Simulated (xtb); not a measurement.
# GFN2-xTB run of C3H5Cl2 (SMILES [CH2]C(Cl)CCl), part 2 of 2

xtb 6.7.1. The steps go on from the part before.

## (3) The singlet cation at the same level

File input.inp:

```
$chrg 1
$spin 0
$end
```

File mol.coord:

```
$coord
     -0.779871074372     -0.905764628794      2.356053840400  c
     -0.200405455517     -0.960226535706     -0.272366226342  c
      2.805374021052     -3.000129195456     -0.642601368679  cl
      0.527687123041      1.529241969092     -1.465936143917  c
     -2.210431545236      3.498279899168     -1.609876582830  cl
     -1.785280961718     -2.440222241991      3.220603542416  h
      0.039835426707      0.508260738479      3.560414094146  h
     -1.539087442201     -2.027354878282     -1.415537148173  h
      1.204001205783      1.280289449434     -3.393475688297  h
      1.938197599722      2.517625424055     -0.337259421462  h
$end
```

Run with:

```
$ xtb mol.coord --gfn 2 --json -I input.inp --grad > xtb.out
```

Output:

```text
* xtb version 6.7.1
   ID    Z sym.   atoms
    1    6 c      1, 2, 4
    2   17 cl     3, 5
    3    1 h      6-10

           -------------------------------------------------
          |                Calculation Setup                |
           -------------------------------------------------

          program call               : xtb mol.coord --gfn 2 --json -I input.inp --grad
          coordinate file            : mol.coord
          omp threads                :                     1

           -------------------------------------------------
          |                 G F N 2 - x T B                 |
           -------------------------------------------------

      * Hamiltonian:
        H0-scaling (s, p, d)           1.850000    2.230000    2.230000
        zeta-weighting                 0.500000
      * Dispersion:
        s8                             2.700000
        a1                             0.520000
        a2                             5.000000
        s9                             5.000000
      * Repulsion:
        kExp                           1.500000    1.000000
        rExp                           1.000000
      * Coulomb:
        alpha                          2.000000
        third order                    shell-resolved
        anisotropic                    true
        a3                             3.000000
        a5                             4.000000
        cn-shift                       1.200000
        cn-exp                         4.000000
        max-rad                        5.000000

          ...................................................
          :                      SETUP                      :
          :.................................................:
          :  # basis functions                  37          :
          :  # atomic orbitals                  35          :
          :  # shells                           17          :
          :  # electrons                        30          :
          :  max. iterations                   250          :
          :  Hamiltonian                  GFN2-xTB          :
          :  restarted?                      false          :
          :  GBSA solvation                  false          :
          :  PC potential                    false          :
          :  electronic temp.          300.0000000     K    :
          :  accuracy                    1.0000000          :
          :  -> integral cutoff          0.2500000E+02      :
          :  -> integral neglect         0.1000000E-07      :
          :  -> SCF convergence          0.1000000E-05 Eh   :
          :  -> wf. convergence          0.1000000E-03 e    :
          :  Broyden damping             0.4000000          :
          :  net charge                          1          :
          :  unpaired electrons                  0          :
          ...................................................

 iter      E             dE          RMSdq      gap      omega  full diag
   1    -17.5762733 -0.175763E+02  0.630E+00    1.18       0.0  T
   2    -16.7558084  0.820465E+00  0.949E+00    0.13       1.0  T
   3    -17.5792811 -0.823473E+00  0.449E+00    1.24       1.0  T
   4    -17.5912376 -0.119565E-01  0.302E+00    1.10       1.0  T
   5    -17.6048965 -0.136589E-01  0.252E+00    0.98       1.0  T
   6    -17.6082529 -0.335638E-02  0.230E+00    0.97       1.0  T
   7    -17.6205937 -0.123408E-01  0.158E+00    0.43       1.0  T
   8    -16.8710629  0.749531E+00  0.939E+00    0.12       1.0  T
   9    -17.6304645 -0.759402E+00  0.835E-01    0.17       1.0  T
  10    -17.6098364  0.206281E-01  0.187E+00    0.06       1.0  T
  11    -17.6113500 -0.151355E-02  0.181E+00    0.07       1.0  T
  12    -17.6355429 -0.241929E-01  0.272E-01    0.13       1.0  T
  13    -17.5125853  0.122958E+00  0.391E+00    0.04       1.0  T
  14    -17.6224923 -0.109907E+00  0.130E+00    0.08       1.0  T
  15    -17.6356458 -0.131535E-01  0.281E-01    0.13       1.0  T
  16    -17.6347498  0.895946E-03  0.449E-01    0.14       1.0  T
  17    -17.6332845  0.146535E-02  0.623E-01    0.15       1.0  T
  18    -17.6347024 -0.141792E-02  0.438E-01    0.14       1.0  T
  19    -17.6356515 -0.949086E-03  0.251E-01    0.13       1.0  T
  20    -17.6358316 -0.180054E-03  0.197E-01    0.13       1.0  T
  21    -17.6360478 -0.216269E-03  0.103E-01    0.12       1.0  T
  22    -17.6360983 -0.504400E-04  0.666E-02    0.12       1.0  T
  23    -17.6361347 -0.363888E-04  0.861E-03    0.12       3.7  T
  24    -17.6361250  0.962013E-05  0.365E-02    0.11       1.0  T
  25    -17.6361283 -0.322595E-05  0.301E-02    0.11       1.1  T
  26    -17.6361335 -0.519945E-05  0.154E-02    0.12       2.0  T
  27    -17.6361349 -0.139758E-05  0.799E-03    0.12       4.0  T
  28    -17.6361354 -0.512769E-06  0.996E-04    0.12      31.7  T
  29    -17.6361354 -0.739666E-08  0.396E-04    0.12      79.8  T

   *** convergence criteria satisfied after 29 iterations ***

         #    Occupation            Energy/Eh            Energy/eV
      -------------------------------------------------------------
         1        2.0000           -1.2514265             -34.0530
       ...           ...                  ...                  ...
         9        2.0000           -0.6995881             -19.0368
        10        2.0000           -0.6909799             -18.8025
        11        2.0000           -0.6842940             -18.6206
        12        2.0000           -0.6392217             -17.3941
        13        2.0000           -0.6334497             -17.2370
        14        1.9950           -0.6091531             -16.5759
        15        1.8105           -0.6056086             -16.4794 (HOMO)
        16        0.1945           -0.6013473             -16.3635 (LUMO)
        17                         -0.4141026             -11.2683
        18                         -0.3348305              -9.1112
        19                         -0.1997384              -5.4352
        20                         -0.1960366              -5.3344
       ...                                ...                  ...
        35                          0.1327114               3.6113
      -------------------------------------------------------------
                  HL-Gap            0.0042612 Eh            0.1160 eV
             Fermi-level           -0.6034643 Eh          -16.4211 eV

 SCC (total)                   0 d,  0 h,  0 min,  0.010 sec
 SCC setup                      ...        0 min,  0.000 sec (  0.691%)
 Dispersion                     ...        0 min,  0.000 sec (  0.458%)
 classical contributions        ...        0 min,  0.000 sec (  0.078%)
 integral evaluation            ...        0 min,  0.001 sec (  7.870%)
 iterations                     ...        0 min,  0.008 sec ( 76.063%)
 molecular gradient             ...        0 min,  0.001 sec ( 14.169%)
 printout                       ...        0 min,  0.000 sec (  0.553%)

         :::::::::::::::::::::::::::::::::::::::::::::::::::::
         ::                     SUMMARY                     ::
         :::::::::::::::::::::::::::::::::::::::::::::::::::::
         :: total energy             -17.500720804368 Eh    ::
         :: gradient norm              0.035432635697 Eh/a0 ::
         :: HOMO-LUMO gap              0.115954086971 eV    ::
         ::.................................................::
         :: SCC energy               -17.636129714513 Eh    ::
         :: -> isotropic ES            0.108400236330 Eh    ::
         :: -> anisotropic ES         -0.020817329862 Eh    ::
         :: -> anisotropic XC          0.004921912804 Eh    ::
         :: -> dispersion             -0.005772981137 Eh    ::
         :: repulsion energy           0.135408910146 Eh    ::
         :: add. restraining           0.000000000000 Eh    ::
         :: total charge               1.000000000000 e     ::
         :::::::::::::::::::::::::::::::::::::::::::::::::::::

           -------------------------------------------------
          |                Property Printout                |
           -------------------------------------------------

    * Orbital Energies and Occupations

         #    Occupation            Energy/Eh            Energy/eV
      -------------------------------------------------------------
         1        2.0000           -1.2514265             -34.0530
       ...           ...                  ...                  ...
         3        2.0000           -0.8837336             -24.0476
         4        2.0000           -0.8376997             -22.7950
         5        2.0000           -0.7968895             -21.6845
         6        2.0000           -0.7604439             -20.6927
         7        2.0000           -0.7439670             -20.2444
         8        2.0000           -0.7390498             -20.1106
         9        2.0000           -0.6995881             -19.0368
        10        2.0000           -0.6909799             -18.8025
        11        2.0000           -0.6842940             -18.6206
        12        2.0000           -0.6392217             -17.3941
        13        2.0000           -0.6334497             -17.2370
        14        1.9950           -0.6091531             -16.5759
        15        1.8105           -0.6056086             -16.4794 (HOMO)
        16        0.1945           -0.6013473             -16.3635 (LUMO)
        17                         -0.4141026             -11.2683
        18                         -0.3348305              -9.1112
        19                         -0.1997384              -5.4352
        20                         -0.1960366              -5.3344
        21                         -0.1928204              -5.2469
        22                         -0.1924574              -5.2370
        23                         -0.1814417              -4.9373
        24                         -0.1764167              -4.8005
        25                         -0.1712035              -4.6587
        26                         -0.1708835              -4.6500
       ...                                ...                  ...
        35                          0.1327114               3.6113
      -------------------------------------------------------------
                  HL-Gap            0.0042612 Eh            0.1160 eV
             Fermi-level           -0.6034643 Eh          -16.4211 eV

     #   Z          covCN         q      C6AA      α(0)
     1   6          2.870     0.025    27.447     8.588
     2   6          3.784     0.039    19.932     6.360
     3  17          0.924     0.084    96.698    15.044
     4   6          3.748    -0.023    21.042     6.543
     5  17          0.931     0.043    97.923    15.139
     6   1          0.926     0.183     1.191     1.706
     7   1          0.926     0.181     1.200     1.713
     8   1          0.925     0.173     1.246     1.746
     9   1          0.925     0.150     1.393     1.846
    10   1          0.925     0.145     1.423     1.865

 Mol. C6AA /au·bohr⁶  :       1573.140391
 Mol. C8AA /au·bohr⁸  :      50113.327734
 Mol. α(0) /au        :         60.549322

Wiberg/Mayer (AO) data.
largest (>0.10) Wiberg bond orders for each atom

 ---------------------------------------------------------------------------
     #   Z sym  total        # sym  WBO       # sym  WBO       # sym  WBO
 ---------------------------------------------------------------------------
     1   6      3.508 --     2      1.239     6      0.951     7      0.949
                             3      0.268
     2   6      3.924 --     1      1.239     4      1.006     8      0.917
                             3      0.742
     3  17      1.080 --     2      0.742     1      0.268
     4   6      3.898 --     2      1.006     5      0.961     9      0.950
                            10      0.948
     5  17      1.107 --     4      0.961
     6   1      0.967 --     1      0.951
     7   1      0.967 --     1      0.949
     8   1      0.964 --     2      0.917
     9   1      0.964 --     4      0.950
    10   1      0.964 --     4      0.948
 ---------------------------------------------------------------------------

Topologies differ in total number of bonds
Writing topology from bond orders to xtbtopo.mol

molecular dipole:
                 x           y           z       tot (Debye)
 q only:       -0.020      -0.345       0.389
   full:        0.188      -0.437       0.187       1.299
molecular quadrupole (traceless):
                xx          xy          yy          xz          yz          zz
 q only:       -2.769       1.876      -0.281      -2.072      -2.183       3.050
  q+dip:       -2.473      -1.218       1.056      -2.026      -1.627       1.416
   full:       -1.112      -3.309       0.948      -2.149      -1.798       0.164

           -------------------------------------------------
          | TOTAL ENERGY              -17.500720804368 Eh   |
          | GRADIENT NORM               0.035432635697 Eh/α |
          | HOMO-LUMO GAP               0.115954086971 eV   |
           -------------------------------------------------

------------------------------------------------------------------------
------------------------------------------------------------------------
 total:
 * wall-time:     0 d,  0 h,  0 min,  0.018 sec
 *  cpu-time:     0 d,  0 h,  0 min,  0.018 sec
 * ratio c/w:     1.000 speedup
 SCF:
 * wall-time:     0 d,  0 h,  0 min,  0.010 sec
 *  cpu-time:     0 d,  0 h,  0 min,  0.010 sec
 * ratio c/w:     1.000 speedup
```

Standard error:

```text
normal termination of xtb
```

Run time: 0.03 s. Hardware: 1 thread of Arm Neoverse V1, shared host.

## (4) Summary of results

This closing draws on all 2 parts.

Level: GFN2-xTB.

```
                                          quantity          value
                     doublet C3H5Cl2: total energy   -17.99021 Eh
                    doublet C3H5Cl2: dipole moment         0.61 D
      doublet C3H5Cl2: HOMO energy (partly filled)       -9.95 eV
                      doublet C3H5Cl2: LUMO energy       -5.88 eV
                doublet C3H5Cl2: dispersion energy  -17.32 kJ/mol
         doublet C3H5Cl2: largest force on an atom     0.012 eV/Å
   doublet C3H5Cl2: mean polarisability (D4 model)     64.1 bohr³
                      singlet cation: total energy   -17.50072 Eh
                       singlet cation: HOMO energy      -16.48 eV
                       singlet cation: LUMO energy      -16.36 eV
                     singlet cation: HOMO–LUMO gap        0.12 eV
                 singlet cation: dispersion energy  -15.16 kJ/mol
          singlet cation: largest force on an atom     1.202 eV/Å
    singlet cation: mean polarisability (D4 model)     60.5 bohr³
vertical ionisation energy (to the singlet cation)      13.320 eV
```

In words: The vertical ionisation energy comes to 13.32 eV (1285 kJ/mol). Only the singlet of the ionised species was computed; a triplet could lie lower. xTB total energies overstate such differences by several eV unless an empirical shift is taken off; none is applied here.
